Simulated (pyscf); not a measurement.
Thermochemistry of product channels of `[F][N]([F])[F]` + `[SiH3]` [doublet] on the doublet surface, in kcal/mol, from CCSD(T)/def2-TZVPP + ΔMP2(QZVPP) energies (ideal gas, 1 atm, RRHO with modes under 100 cm⁻¹ raised to 100, one conformer, R ln 2 for chiral ones without a mode under 150 cm⁻¹). Optimised with ωB97X-D3(BJ)/def2-SVP in PySCF. MP2 and CC: frozen core, UHF for open shells. ΔMP2 is the change of the MP2 total energy from the triple- to the quadruple-zeta basis.

| products | ΔE | ΔH(298 K) | ΔG(600 K) | ΔG(900 K) |
|---|---|---|---|---|
| `[F][SiH2][N]([F])[F]` + `[H]` [doublet] | -63.6 | -64.9 | -60.2 | ___ |
| `[F]` [doublet] + `[F][N]([F])[SiH3]` | -6.0 | -4.8 | -1.9 | -1.0 |
| `[F][SiH2]` [doublet] + `[F][NH][F]` | -75.5 | -72.3 | -75.8 | -77.2 |
| `[FH]` + `[F][N][F]` [doublet] + `[SiH2]` [singlet] | -7.8 | -9.1 | -31.3 | ___ |
| `[FH]` + `[F][N]([F])[SiH2]` [doublet] | ___ | -46.3 | -48.2 | -49.7 |

Question: What belongs in the gaps?

Answer: 
- `[F][SiH2][N]([F])[F]` + `[H]` [doublet], ΔG(900 K): -58.7
- `[FH]` + `[F][N][F]` [doublet] + `[SiH2]` [singlet], ΔG(900 K): -42.4
- `[FH]` + `[F][N]([F])[SiH2]` [doublet], ΔE: -47.7

These are energies of the channels, which say nothing of barriers. F–SiH₂–N(F)–F lies 207.4 kcal/mol over its isomer H₂N–Si(F)(F)–F (electronic energy, ωB97M-D3(BJ)/def2-TZVP). F–N(F)–SiH₃ lies 202.4 kcal/mol over its isomer H₂N–SiH(F)–F (electronic energy, ωB97M-D3(BJ)/def2-TZVP). The CCSD(T) − MP2 part came from the unnamed code, without density fitting, on the same reference. Left out: orbital degeneracy and the spin-orbit lowering of F.
